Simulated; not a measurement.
Input (PBE0/def2-TZVP):

Input:
```yaml
crystal:
  periodic: [false, false, false]
  atoms:
    - {symbol: F, position_ang: [-1.02012856, -0.25279695, 0.03047619]}
    - {symbol: C, position_ang: [-0.03126398, 0.59606588, 0.00107136]}
    - {symbol: F, position_ang: [1.04097121, -0.14458031, -0.03119043]}
basis:
  gaussian:
    orbitals: def2-TZVP
hamiltonian:
  xc: {name: PBE0}
```

End of the output:

```
integrals: 0.01 GiB planned
492 factors; their error is unknown
mean field: 0.20 GiB planned
mean field evaluation 1: about -6463.7106 eV, gradient 2.6e1 eV
mean field evaluation 2: about -6462.9153 eV, gradient 3.6e1 eV
mean field evaluation 4: about -6464.5605 eV, gradient 5.3e-1 eV
mean field evaluation 8: about -6464.5849 eV, gradient 2.9e-1 eV
mean field -6464.58499981 eV, -237.5691168901 hartree, gradient 5.3e-5 eV, S^2 0.000000; 0 other end points of the search recorded, 0 dependent functions left out
reference -6464.58501465 eV, -237.5691174353 hartree; 12, 12 occupied and 81, 81 virtual orbitals, 492 factors
Total energy: -6464.58501465 eV, -237.5691174353 hartree
```
